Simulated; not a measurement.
Spin states of acetic acid, started from a rough parent molecule geometry. Each multiplicity (1, 3) was relaxed separately from this start (or a copy with other small noise):

```xyz
8

C     -0.9562    -0.1511     0.0106
C      0.4343     0.3209    -0.1629
O      1.3296    -0.4557     0.4987
O      0.7868     1.2498    -0.8869
H     -1.6212     0.4828    -0.5266
H     -0.9873    -1.1710    -0.3476
H     -1.2210    -0.1357     1.0675
H      2.2349    -0.1399     0.3472
```

Charge 0. Energies are electronic, without zero-point terms. Runs at multiplicity 5 are not shown (unconverged, doubtful or too high), so this orders the listed states alone. The multiplicity alone is fixed; the spatial state is the one that the search reached.

Q: Give the order of the spin states from PBE0/def2-TZVP (unrestricted).

A: Singlet < triplet. The singlet lies lowest; the triplet follows 96.9 kcal/mol above it.

| state | ΔE (kcal/mol) | <S²> | point group | bonding | Hessian |
|---|---|---|---|---|---|
| singlet | 0.0 | 0.00 | Cs | same bonds | minimum |
| triplet | 96.9 | 2.01 | C1 | same bonds | minimum |

- singlet: Bonds (Å): C1–C2 1.495, C1–H5 1.087, C1–H6 1.092, C1–H7 1.092, C2–O3 1.347, C2–O4 1.200, O3–H8 0.967; angles (°): C2–C1–H5 109.6, C2–C1–H6 109.7, C2–C1–H7 109.8, H5–C1–H6 110.1, H5–C1–H7 110.2, H6–C1–H7 107.3, C1–C2–O3 111.6, C1–C2–O4 126.0 (the first ones only).
- triplet: Distances (Å): C1–C2 1.488, C1–H5 1.090, C1–H6 1.091, C1–H7 1.098, C2–O3 1.378, C2–O4 1.346, O3–H8 0.964; angles (°): C2–C1–H5 110.4, C2–C1–H6 109.0, C2–C1–H7 110.9, H5–C1–H6 108.7, H5–C1–H7 108.7, H6–C1–H7 109.1, C1–C2–O3 114.4, C1–C2–O4 115.7 (the first ones only).
